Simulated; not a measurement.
Reaction: C3H7Cl (1-chloropropane, SMILES CCCCl) → C2H5 (SMILES C[CH2], doublet) + CH2Cl (SMILES Cl[CH2], doublet) (the C-C bond breaks)
Each species at its own B3LYP-D3(BJ)/def2-TZVP minimum, one conformer.

Property: bond dissociation energy (0 K, harmonic B3LYP-D3(BJ) zero-point energies), in kJ/mol. Radicals and triplets start from unrestricted determinants; spin-orbit coupling is neglected. CBS(X,Y): correlation extrapolated as X^-3, Hartree-Fock from the larger set. A bracket is a step between two methods taken in the basis named. Functionals run without relativity, which enters their misses. Double hybrids freeze cores in their MP2 part. 'core' is core correlation in cc-pwCVTZ (1s frozen past Ne), 'X2C' scalar relativity in cc-pVTZ-DK, both at CCSD(T).

CCSD(T)/CBS(cc-pV(T+d)Z,cc-pV(Q+d)Z) + [CCSDT(Q) - CCSD(T)]/cc-pV(D+d)Z + core + X2C gives 363.0 kJ/mol.

How far off this value is PBE/def2-TZVPD, in which direction, and which of these levels come nearer: B3LYP/def2-TZVPD, B2PLYP/def2-TZVPD, CCSD(T)/CBS(cc-pV(T+d)Z,cc-pV(Q+d)Z) + core + X2C?

PBE gives 338.6 kJ/mol, 24.4 kJ/mol below it. Differences of the others: B3LYP/def2-TZVPD -40.2; B2PLYP/def2-TZVPD -21.6; CCSD(T)/CBS(cc-pV(T+d)Z,cc-pV(Q+d)Z) + core + X2C 0.7 kJ/mol. Nearer than PBE: B2PLYP/def2-TZVPD, CCSD(T)/CBS(cc-pV(T+d)Z,cc-pV(Q+d)Z) + core + X2C.
